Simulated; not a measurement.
A calculation on chalcopyrite AgGaS₂ returned lattice constant a 5.652 Å, lattice parameter c 10.497 Å, cohesive energy 3.75 eV/atom.

### Question
Which level of theory produced these numbers?
A. PBE
B. PBEsol
C. LDA
D. HSE06

### Answer
B, PBEsol

The others give: LDA 5.576 Å, 10.432 Å, 4.23 eV/atom; PBE 5.774 Å, 10.622 Å, 3.34 eV/atom; HSE06 5.771 Å, 10.461 Å, 3.33 eV/atom.

Unless a cell is named, each level is at its own relaxed cell (HSE06 21.77, LDA 20.27, PBE 22.14, PBEsol 20.96 Å³/atom).

The program's density-functional and Hartree–Fock values are scalar-relativistic unless marked +SOC, with PAW data made under PBE.
